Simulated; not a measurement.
**Molecular dynamics of AlF2H**

input.yaml

```yaml
crystal:
  periodic: [false, false, false]
  atoms:
    - { symbol: Al, position_ang: [-0.250351, -1.7e-05, 0.421667] }
    - { symbol: H, position_ang: [1.217945, 1.5e-05, 1.337733] }
    - { symbol: F, position_ang: [1.61447, 2.6e-05, 0.145788] }
    - { symbol: F, position_ang: [-1.082464, -2.4e-05, -1.039288] }
basis:
  gaussian: { orbitals: def2-SVP }
hamiltonian:
  xc: pbe
  dispersion: d4
md:
  timestep: 0.5
  n_steps: 200
  ensemble: nve
  temperature: 300.0
  initial_velocities: maxwell_boltzmann
  seed: 8885
```

Launched with:

```bash
$ dft run input.yaml --threads 1 --pin off --max-ram 2048MiB --backend cpu --events-out ev --progress --plain --runs-dir out
```

It starts at the highest image of a converged band, a first-order saddle point between two minima.

Output, in part (step lines, the closing report, with atoms numbered from 0):

```
md step     0: t =     0.00 fs  T =   300.0 K  F+E_penalty+E_count = -12032.47197193 eV  E_kin = 0.077556 eV  conserved = -12032.39441593 eV  (24 SCF iters)
md step     1: t =     0.50 fs  T =   299.7 K  F+E_penalty+E_count = -12032.47190171 eV  E_kin = 0.077484 eV  conserved = -12032.39441728 eV  (28 SCF iters)
md step     2: t =     1.00 fs  T =   298.5 K  F+E_penalty+E_count = -12032.47158480 eV  E_kin = 0.077170 eV  conserved = -12032.39441488 eV  (28 SCF iters)
md step     3: t =     1.50 fs  T =   296.5 K  F+E_penalty+E_count = -12032.47107226 eV  E_kin = 0.076663 eV  conserved = -12032.39440888 eV  (28 SCF iters)
md step     4: t =     2.00 fs  T =   294.3 K  F+E_penalty+E_count = -12032.47047465 eV  E_kin = 0.076075 eV  conserved = -12032.39439974 eV  (28 SCF iters)
md step     5: t =     2.50 fs  T =   292.3 K  F+E_penalty+E_count = -12032.46995527 eV  E_kin = 0.075567 eV  conserved = -12032.39438812 eV  (28 SCF iters)
md step     6: t =     3.00 fs  T =   291.4 K  F+E_penalty+E_count = -12032.46971950 eV  E_kin = 0.075345 eV  conserved = -12032.39437499 eV  (28 SCF iters)
md step     7: t =     3.50 fs  T =   292.6 K  F+E_penalty+E_count = -12032.47000027 eV  E_kin = 0.075639 eV  conserved = -12032.39436146 eV  (28 SCF iters)
[... lines left out ...]
Total energy: -12032.71580379 eV, -442.1941497216 hartree
Atom 0 at    -1.280756     0.007532     0.644898 Å, force    -0.557765     0.010792     1.478471 eV/Å
Atom 1 at     3.355504    -0.134260     0.004080 Å, force    -0.007307    -0.001880     0.004312 eV/Å
Atom 2 at     2.483148     0.000045    -0.297536 Å, force    -0.064443     0.003002     0.037910 eV/Å
Atom 3 at    -0.601173    -0.003640    -0.842237 Å, force     0.629515    -0.011914    -1.520692 eV/Å
Dipole moment:     0.332166    -0.050954     0.254877 e Å
```

The steps, from the saved trajectory:

```
time (fs)  T (K)  potential energy less start (eV)  conserved less start (meV/atom)
      0.0    300                             0.000                             0.00
      3.0    291                             0.002                             0.01
      6.0    359                            -0.015                             0.02
      9.0    617                            -0.082                             0.01
     12.0   1005                            -0.182                            -0.01
     15.0   1391                            -0.282                            -0.03
     18.0   1702                            -0.362                            -0.02
     21.0   1903                            -0.415                            -0.01
     24.0   1965                            -0.431                            -0.03
     27.0   1939                            -0.424                            -0.01
     30.0   1908                            -0.416                             0.01
     33.0   1899                            -0.413                            -0.02
     36.0   1923                            -0.420                            -0.01
     39.0   1988                            -0.436                             0.02
     42.0   2084                            -0.461                            -0.02
     45.0   2140                            -0.476                            -0.03
     48.0   2100                            -0.465                             0.00
     51.0   2002                            -0.440                             0.00
     54.0   1899                            -0.413                            -0.02
     57.0   1829                            -0.395                             0.01
     60.0   1832                            -0.396                             0.02
     63.0   1865                            -0.405                            -0.03
     66.0   1824                            -0.394                            -0.03
     69.0   1696                            -0.361                             0.01
     72.0   1558                            -0.325                             0.00
     75.0   1451                            -0.298                            -0.02
     78.0   1384                            -0.280                             0.01
     81.0   1392                            -0.282                             0.02
     84.0   1464                            -0.301                            -0.02
     87.0   1517                            -0.315                            -0.03
     90.0   1489                            -0.307                             0.00
     93.0   1403                            -0.285                             0.00
     96.0   1301                            -0.259                            -0.02
     99.0   1233                            -0.241                             0.00
```

The run went to its last step. The conserved energy stayed within 0.042 meV per atom of its start (net change -0.02 meV per atom), so the integration is sound. The system heated up, since it started high on the potential surface and ran downhill. A run of 0.1 ps of so small a system gives no equilibrium averages. The orbitals stay closed-shell, which can raise the energy where a bond breaks towards radicals; this wasn't checked here.

The step under study would form H2–F3 and break Al1–H2, Al1–F3. These pairs go: H2–F3 1.26 → 0.93 Å, Al1–H2 1.73 → 4.68 Å, Al1–F3 1.89 → 3.88 Å. In the last frame they stand as after the step (other bonds may differ from the relaxed reactants and products). It ends as AlF + FH. Pairs count as bonded within 1.25 times the sum of covalent radii (0.12 Å more for H–H).

Last frame:

```xyz
4
Properties=species:S:1:pos:R:3
Al -1.281 0.007 0.645
H 3.356 -0.134 0.004
F 2.483 0.000 -0.297
F -0.601 -0.004 -0.842
```

Time of the run: 76 s on 1 thread of Intel(R) Xeon(R) 6975P-C (Granite Rapids), with other jobs on the host, peak memory 0.11 GiB.
